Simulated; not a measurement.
Stretching the C1–H2 bond in CH4 (SMILES C) (multiplicity 1 held, fragments rigid). Energies count from the point at 1.089 Å.
Geometry at that point (charge 0, multiplicity 1):
```xyz
5

C      0.000     0.000     0.000
H     -0.710    -0.273    -0.779
H      0.126     1.082     0.013
H     -0.376    -0.333     0.967
H      0.959    -0.475    -0.200
```

Restricted levels (R-, RO-) in cc, def2 and unpolarised 6-31G sets keep to the state of the molecule at rest. Active spaces are followed from a long bond inwards. Curves can end on different states.

Correlated levels freeze the cores.

The values were computed with an electronic-structure code (Gaussian orbitals). Each number belongs to the level named beside it.

R-PBE/cc-pVTZ gives 604.5 kJ/mol for the energy at R = 3.485 Å.

Where do these levels fall relative to PBE: R-r2SCAN/cc-pVTZ, R-B3LYP/cc-pVTZ, R-wB97X-V/cc-pVTZ, R-MP2/cc-pVTZ, R-CCSD(T)/cc-pVTZ, SC-NEVPT2 on CASSCF(2,2)/cc-pVTZ, FIC-MRCISD+Q on CASSCF(2,2)/cc-pVTZ.

R-r2SCAN/cc-pVTZ 36.8; R-B3LYP/cc-pVTZ 40.5; R-wB97X-V/cc-pVTZ 133.0; R-MP2/cc-pVTZ 51.9; R-CCSD(T)/cc-pVTZ -160.2; SC-NEVPT2 on CASSCF(2,2)/cc-pVTZ -122.1; FIC-MRCISD+Q on CASSCF(2,2)/cc-pVTZ -115.6 kJ/mol. 4 of 7 lie above PBE; the widest gap is to R-CCSD(T)/cc-pVTZ. On a bond stretched this far, CCSD(T) on a closed-shell reference breaks down and its curve turns over, so its value, below both multireference levels here, is a failure of the method and not the bond's true energy.

Doubts at one or more of the structures used: a restricted determinant that unrestricted orbitals would lower (R-PBE/cc-pVTZ, R-r2SCAN/cc-pVTZ, R-B3LYP/cc-pVTZ, R-wB97X-V/cc-pVTZ, R-MP2/cc-pVTZ, R-CCSD(T)/cc-pVTZ); other coupled-cluster roots lie near (R-CCSD(T)/cc-pVTZ); T1 above 0.05 (R-CCSD(T)/cc-pVTZ).

The program is an electronic-structure code.
